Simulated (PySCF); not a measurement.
The vertical singlet excitations below were computed for one of the candidates. Theory: TDDFT CAM-B3LYP/def2-SVPD, vertical, gas phase, core orbitals frozen in the response (PySCF). Geometries: PBE0-D3(BJ)/def2-SVP, one conformer each.

```
state  ν̃ (cm⁻¹)       f  main configurations (H = HOMO, L = LUMO)
   S1      38590  0.0001                                 H→L (83%)
   S2      49740   0.028                               H→L+2 (87%)
   S3      51680   0.022                     H→L+1 (73%), H→L (9%)
   S4      57120   0.063                  H→L+3 (88%), H→L+5 (10%)
   S5      58240  0.0000                   H→L+4 (74%), H→L+1 (9%)
   S6      58690   0.064                               H-1→L (82%)
   S7      63310   0.061                               H-2→L (69%)
   S8      64500   0.012                H-1→L+1 (46%), H→L+5 (30%)
   S9      65100  0.0007                  H→L+6 (54%), H→L+9 (13%)
  S10      65480   0.028                H→L+5 (53%), H-1→L+1 (34%)
```

Question: Which candidate is it? All have the formula C4H8S.
A. `C(=S)(C)CC`
B. `CSC1CC1`
C. `CC1(C)CS1`
D. `C/C=C/SC`

Answer: C. Its S1 lies at 4.78 eV; the nearest of the others has S1 at 5.12 eV. S1 is HOMO→LUMO (83%). Löwdin shares by element: HOMO sulfur 75%, carbon 15% or more; LUMO sulfur 50%, carbon 25% or more, hydrogen 5% or more (atoms not listed hold the other 20%). At the same level the other candidates give, for their lowest levels:
- `C/C=C/SC`: 5.12 eV (f 0.000); 5.55 eV (f 0.308); 5.74 eV (f 0.004); 6.06 eV (f 0.011); 6.40 eV (f 0.001); T1 3.65 eV; HOMO -7.10, LUMO 1.26 eV
- `CSC1CC1`: 5.53 eV (f 0.001); 6.28 eV (f 0.031); 6.52 eV (f 0.016); 6.69 eV (f 0.029); 7.28 eV (f 0.009); T1 5.11 eV; HOMO -7.66, LUMO 1.27 eV
- `CCC(C)=S`: 2.55 eV (f 0.000); 5.76 eV (f 0.289); 6.07 eV (f 0.074); 6.33 eV (f 0.001); 6.60 eV (f 0.009); T1 2.09 eV; HOMO -7.63, LUMO -0.84 eV
Triplets come from the Tamm–Dancoff approximation.

Time and hardware: 4 timed runs behind this (TDDFT CAM-B3LYP/def2-SVPD; inputs of 13 atoms) took 34 to 61 s of wall time each, on one thread of Arm Neoverse V1 (where recorded). Some hosts were shared with other jobs.
